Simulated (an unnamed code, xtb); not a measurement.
Acid–base and redox partners of CC(=O)O. Isolated molecules, 0 K electronic values unless said otherwise. One relaxed conformer stands for each flexible species; it need not be the lowest. Strings in code marks are SMILES.

Quantity: proton affinity at 298 K, in eV. Thermal and zero-point terms are GFN2-xTB rigid-rotor harmonic values (xtb).

Case: proton added at O3: `[H]/[O+]=C(\C)O` (O–C–O–H torsion 0°). The other species in the difference include `CC(=O)O` (O–C–O–H torsion 0°) (neutral, multiplicity 1). Geometry of `[H]/[O+]=C(\C)O` (charge +1, multiplicity 1, Å):

```xyz
9

C     -0.9992    -0.3128     0.0577
C      0.4301     0.0134    -0.0837
O      1.2277    -0.8833    -0.5134
O      0.9459     1.1524     0.2149
H     -1.2285    -0.3953     1.1264
H     -1.2232    -1.2577    -0.4294
H     -1.6134     0.4898    -0.3560
H      2.1623    -0.5943    -0.5605
H      0.3085     1.8144     0.5381
```

Give the proton affinity at 298 K at the level frozen-core CCSD(T)/cc-pVTZ // B3LYP-D3(BJ)/def2-TZVP (unnamed code).

8.34 eV.
